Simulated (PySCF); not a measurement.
Donors bound to Ga(CH3)3. All species are isolated molecules in the gas phase. One relaxed conformer stands for each flexible species; it need not be the lowest. Strings in code marks are SMILES.

The HOMO from two functionals at the same geometries (PBE0-D3(BJ)/def2-SVP), both in PySCF: PBE-D3(BJ)/def2-TZVP and B3LYP-D3(BJ)/def2-TZVP. B3LYP has the VWN-RPA correlation part, as in Gaussian. 

```csv
species,PBE-D3(BJ)/def2-TZVP (eV)
adduct with NH3 ([Ga(CH3)3(NH3)]),-5.50
free base NH3,-6.07
adduct with N(CH3)3 ([Ga(CH3)3(N(CH3)3)]),-5.53
free base N(CH3)3 (`CN(C)C`),-4.74
adduct with O(CH3)2 ([Ga(CH3)3(O(CH3)2)]),-5.61
free base pyridine (`c1ncccc1`),-5.83
adduct with NCH ([Ga(CH3)3(NCH)]),-5.57
adduct with H2S ([Ga(CH3)3(H2S)]),-5.84
adduct with S(CH3)2 ([Ga(CH3)3(S(CH3)2)]),-5.65
free base S(CH3)2,-5.02
```

Question: What does B3LYP-D3(BJ)/def2-TZVP give for each?

Answer: 
- adduct with NH3 ([Ga(CH3)3(NH3)]): -6.51
- free base NH3: -7.44
- adduct with N(CH3)3 ([Ga(CH3)3(N(CH3)3)]): -6.53
- free base N(CH3)3 (`CN(C)C`): -5.89
- adduct with O(CH3)2 ([Ga(CH3)3(O(CH3)2)]): -6.60
- free base pyridine (`c1ncccc1`): -7.15
- adduct with NCH ([Ga(CH3)3(NCH)]): -6.53
- adduct with H2S ([Ga(CH3)3(H2S)]): -6.84
- adduct with S(CH3)2 ([Ga(CH3)3(S(CH3)2)]): -6.65
- free base S(CH3)2: -6.03
Over these rows, drawn at random from the members with no instability flagged (it was tested for open shells, ions and some series alone), PBE minus B3LYP-D3(BJ): mean +1.08 eV, from +0.96 eV to +1.37 eV.
